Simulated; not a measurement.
```yaml
crystal:
  periodic: [false, false, false]
  atoms:
    - {symbol: C, position_ang: [0.000924, -0.000396, -0.312750]}
    - {symbol: F, position_ang: [1.264313, 0.013364, 0.069624]}
    - {symbol: F, position_ang: [-0.643945, 1.088543, 0.062626]}
    - {symbol: F, position_ang: [-0.620952, -1.101656, 0.065470]}
basis:
  gaussian: {orbitals: def2-TZVP}
magnetization: {spin_polarized: true, initial_magnetization: 1}
hamiltonian: {xc: pbe0}
relax: {f_tol: 0.004, max_steps: 80}
```

```sh
$ dft run in.yaml --threads 1 --pin off --events-out ev --progress --plain --max-ram 2176MiB
```

Steps of the relaxation (energy above the last step; positions in Å, forces in eV/Å):

```
4
step 1, 10.5 meV
C     0.001    0.000   -0.313    0.001    0.000   -0.174
F     1.264    0.013    0.070   -0.488   -0.005    0.056
F    -0.644    1.089    0.063    0.248   -0.420    0.059
F    -0.621   -1.102    0.065    0.239    0.425    0.058
```

```
4
step 2, 1.4 meV
C     0.001    0.000   -0.330   -0.001    0.000    0.315
F     1.253    0.013    0.075   -0.125   -0.001   -0.105
F    -0.638    1.079    0.069    0.064   -0.108   -0.105
F    -0.615   -1.092    0.071    0.062    0.109   -0.105
```

```
4
step 3, 0.0 meV
C     0.001    0.000   -0.325    0.000    0.000    0.030
F     1.252    0.013    0.074   -0.013    0.000   -0.010
F    -0.638    1.078    0.067    0.007   -0.011   -0.010
F    -0.615   -1.091    0.070    0.006    0.011   -0.010
```

```
4
step 4, 0.0 meV
C     0.001    0.000   -0.324    0.000    0.000    0.000
F     1.252    0.013    0.073    0.000    0.000    0.000
F    -0.638    1.078    0.066    0.000    0.000    0.000
F    -0.615   -1.091    0.069    0.000    0.000    0.000
```

Close pairs at the end: C1–F2 1.313 Å, C1–F3 1.313 Å, C1–F4 1.313 Å.

A stationary point of unrestricted PBE0 after 4 steps, with ⟨S²⟩ = 0.752 against 0.75 for a pure state; no frequencies were run, so it isn't proven a minimum. 11 s on 1 thread of Intel Xeon 6975P-C, shared host.
